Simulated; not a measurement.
Input (B3LYP-D3(BJ)/def2-TZVP):

Input:
```yaml
crystal:
  periodic: [false, false, false]
  atoms:
    - {symbol: P, position_ang: [0.04529135, -0.04985442, 0.56686708]}
    - {symbol: H, position_ang: [-0.45402815, 1.07701297, -0.09485081]}
    - {symbol: H, position_ang: [1.16399213, -0.13337811, -0.24646057]}
    - {symbol: H, position_ang: [-0.71065478, -0.94788606, -0.19544458]}
basis:
  gaussian:
    orbitals: def2-TZVP
hamiltonian:
  xc: b3lyp
  dispersion: d3bj
total_charge: -1
magnetization: {spin_polarized: true, initial_magnetization: 1}
relax: {f_tol: 0.002, max_steps: 150}
```

Output:

```
WARN dft: RAYON_NUM_THREADS=1 ignored (pool sized by the plan → 1); use --threads N
Functional definition: B3LYP
integrals: 0.01 GiB planned
414 factors; their error is unknown
mean field: 0.13 GiB planned
mean field evaluation 1: about -9335.1943 eV, gradient 7.5e0 eV
mean field evaluation 2: about -9335.2314 eV, gradient 7.3e0 eV
mean field evaluation 4: about -9335.5047 eV, gradient 9.6e-2 eV
mean field evaluation 8: about -9335.5099 eV, gradient 3.8e-2 eV
mean field evaluation 16: about -9335.5121 eV, gradient 2.9e-4 eV
mean field evaluation 32: about -9335.4142 eV, gradient 2.7e0 eV
mean field -9335.51212492 eV, -343.0737427536 hartree, gradient 7.4e-8 eV, S^2 0.751334; 6 other end points of the search recorded, 0 dependent functions left out
the calculation of the forces begins
reference -9335.51230703 eV, -343.0737494459 hartree; 10, 9 occupied and 45, 46 virtual orbitals, 414 factors
relax step   1: F+E_penalty+E_count = -9335.57741281 eV  Δ(F+E_penalty+E_count) = +0.000e0 eV  max|allowed force component| = 2.266e0 eV/Å  Δτ_max = 0.0000 Å  (232 SCF iters, accepted)
these checks for a lower state are left out or cut short: starts, cluster_reference, orbital_swaps, neighbouring_geometries, increment
integrals: 0.01 GiB planned
414 factors; their error is unknown
mean field: 0.13 GiB planned
mean field evaluation 64: about -9335.8352 eV, gradient 6.8e-4 eV
mean field -9335.83520204 eV, -343.0856156186 hartree, gradient 2.4e-5 eV, S^2 0.752689; 0 other end points of the search recorded, 0 dependent functions left out
the calculation of the forces begins
reference -9335.83538920 eV, -343.0856224965 hartree; 10, 9 occupied and 45, 46 virtual orbitals, 414 factors
relax step   2: F+E_penalty+E_count = -9335.90023267 eV  Δ(F+E_penalty+E_count) = -3.228e-1 eV  max|allowed force component| = 1.487e0 eV/Å  Δτ_max = 0.1120 Å  (42 SCF iters, accepted)
these checks for a lower state are left out or cut short: starts, cluster_reference, orbital_swaps, neighbouring_geometries, increment
integrals: 0.01 GiB planned
414 factors; their error is unknown
mean field: 0.13 GiB planned
mean field -9336.18991670 eV, -343.0986511418 hartree, gradient 1.7e-5 eV, S^2 0.753688; 0 other end points of the search recorded, 0 dependent functions left out
the calculation of the forces begins
reference -9336.19013030 eV, -343.0986589916 hartree; 10, 9 occupied and 45, 46 virtual orbitals, 414 factors
relax step   3: F+E_penalty+E_count = -9336.25444186 eV  Δ(F+E_penalty+E_count) = -3.542e-1 eV  max|allowed force component| = 4.911e-1 eV/Å  Δτ_max = 0.1902 Å  (35 SCF iters, accepted)
these checks for a lower state are left out or cut short: starts, cluster_reference, orbital_swaps, neighbouring_geometries, increment
integrals: 0.01 GiB planned
414 factors; their error is unknown
mean field: 0.13 GiB planned
mean field -9336.41335503 eV, -343.1068623491 hartree, gradient 8.2e-6 eV, S^2 0.754510; 0 other end points of the search recorded, 0 dependent functions left out
the calculation of the forces begins
reference -9336.41357943 eV, -343.1068705957 hartree; 10, 9 occupied and 45, 46 virtual orbitals, 414 factors
relax step   4: F+E_penalty+E_count = -9336.47743194 eV  Δ(F+E_penalty+E_count) = -2.230e-1 eV  max|allowed force component| = 6.267e-1 eV/Å  Δτ_max = 0.1968 Å  (30 SCF iters, accepted)
these checks for a lower state are left out or cut short: starts, cluster_reference, orbital_swaps, neighbouring_geometries, increment
integrals: 0.01 GiB planned
414 factors; their error is unknown
mean field: 0.13 GiB planned
mean field -9336.40447338 eV, -343.1065359545 hartree, gradient 2.6e-5 eV, S^2 0.755691; 0 other end points of the search recorded, 0 dependent functions left out
the calculation of the forces begins
reference -9336.40469521 eV, -343.1065441065 hartree; 10, 9 occupied and 45, 46 virtual orbitals, 414 factors
relax step   5: F+E_penalty+E_count = -9336.46817367 eV  Δ(F+E_penalty+E_count) = +9.258e-3 eV  max|allowed force component| = 3.795e-1 eV/Å  Δτ_max = 0.1497 Å  (29 SCF iters, rejected (line search))
these checks for a lower state are left out or cut short: starts, cluster_reference, orbital_swaps, neighbouring_geometries, increment
integrals: 0.01 GiB planned
414 factors; their error is unknown
mean field: 0.13 GiB planned
mean field evaluation 96: about -9336.4453 eV, gradient 1.2e-5 eV
mean field -9336.44527637 eV, -343.1080354366 hartree, gradient 1.2e-5 eV, S^2 0.754475; 0 other end points of the search recorded, 0 dependent functions left out
the calculation of the forces begins
reference -9336.44549907 eV, -343.1080436207 hartree; 10, 9 occupied and 45, 46 virtual orbitals, 414 factors
relax step   6: F+E_penalty+E_count = -9336.50924756 eV  Δ(F+E_penalty+E_count) = -3.182e-2 eV  max|allowed force component| = 2.151e-1 eV/Å  Δτ_max = 0.0748 Å  (29 SCF iters, accepted)
these checks for a lower state are left out or cut short: starts, cluster_reference, orbital_swaps, neighbouring_geometries, increment
integrals: 0.01 GiB planned
414 factors; their error is unknown
mean field: 0.13 GiB planned
mean field -9336.45137887 eV, -343.1082596994 hartree, gradient 1.4e-5 eV, S^2 0.754729; 0 other end points of the search recorded, 0 dependent functions left out
the calculation of the forces begins
reference -9336.45160216 eV, -343.1082679052 hartree; 10, 9 occupied and 45, 46 virtual orbitals, 414 factors
relax step   7: F+E_penalty+E_count = -9336.51525547 eV  Δ(F+E_penalty+E_count) = -6.008e-3 eV  max|allowed force component| = 5.334e-2 eV/Å  Δτ_max = 0.0270 Å  (28 SCF iters, accepted)
these checks for a lower state are left out or cut short: starts, cluster_reference, orbital_swaps, neighbouring_geometries, increment
integrals: 0.01 GiB planned
414 factors; their error is unknown
mean field: 0.13 GiB planned
mean field -9336.45174154 eV, -343.1082730273 hartree, gradient 7.9e-6 eV, S^2 0.754812; 0 other end points of the search recorded, 0 dependent functions left out
the calculation of the forces begins
reference -9336.45196491 eV, -343.1082812359 hartree; 10, 9 occupied and 45, 46 virtual orbitals, 414 factors
relax step   8: F+E_penalty+E_count = -9336.51559426 eV  Δ(F+E_penalty+E_count) = -3.388e-4 eV  max|allowed force component| = 8.841e-3 eV/Å  Δτ_max = 0.0086 Å  (25 SCF iters, accepted)
these checks for a lower state are left out or cut short: starts, cluster_reference, orbital_swaps, neighbouring_geometries, increment
integrals: 0.01 GiB planned
414 factors; their error is unknown
mean field: 0.13 GiB planned
mean field -9336.45174866 eV, -343.1082732890 hartree, gradient 3.2e-5 eV, S^2 0.754808; 0 other end points of the search recorded, 0 dependent functions left out
the calculation of the forces begins
reference -9336.45197204 eV, -343.1082814980 hartree; 10, 9 occupied and 45, 46 virtual orbitals, 414 factors
relax step   9: F+E_penalty+E_count = -9336.51560254 eV  Δ(F+E_penalty+E_count) = -8.274e-6 eV  max|allowed force component| = 9.072e-3 eV/Å  Δτ_max = 0.0011 Å  (22 SCF iters, accepted)
these checks for a lower state are left out or cut short: starts, cluster_reference, orbital_swaps, neighbouring_geometries, increment
integrals: 0.01 GiB planned
414 factors; their error is unknown
mean field: 0.13 GiB planned
mean field -9336.45175666 eV, -343.1082735831 hartree, gradient 7.5e-5 eV, S^2 0.754807; 0 other end points of the search recorded, 0 dependent functions left out
the calculation of the forces begins
reference -9336.45198002 eV, -343.1082817913 hartree; 10, 9 occupied and 45, 46 virtual orbitals, 414 factors
relax step  10: F+E_penalty+E_count = -9336.51561051 eV  Δ(F+E_penalty+E_count) = -7.969e-6 eV  max|allowed force component| = 1.180e-4 eV/Å  Δτ_max = 0.0012 Å  (21 SCF iters, accepted)
integrals: 0.01 GiB planned
414 factors; their error is unknown
mean field: 0.13 GiB planned
mean field evaluation 128: about -9336.4518 eV, gradient 2.4e-3 eV
mean field -9336.45175666 eV, -343.1082735831 hartree, gradient 7.5e-5 eV, S^2 0.754807; 1 other end points of the search recorded, 0 dependent functions left out
the calculation of the forces begins
reference -9336.45198002 eV, -343.1082817913 hartree; 10, 9 occupied and 45, 46 virtual orbitals, 414 factors
Total energy: -9336.51583386 eV, -343.1106283768 hartree
Atom 0 at    -0.191209    -0.011346     0.440332 Å, force     0.000068    -0.000118    -0.000020 eV/Å
Atom 1 at    -0.207282     1.532387     0.026735 Å, force     0.000018     0.000012    -0.000037 eV/Å
Atom 2 at     1.015088    -0.119651    -0.308098 Å, force    -0.000041     0.000086     0.000044 eV/Å
Atom 3 at    -0.571997    -1.455495    -0.128858 Å, force    -0.000045     0.000020     0.000013 eV/Å
Dipole moment:     0.050105    -0.007224     0.022062 e Å
```
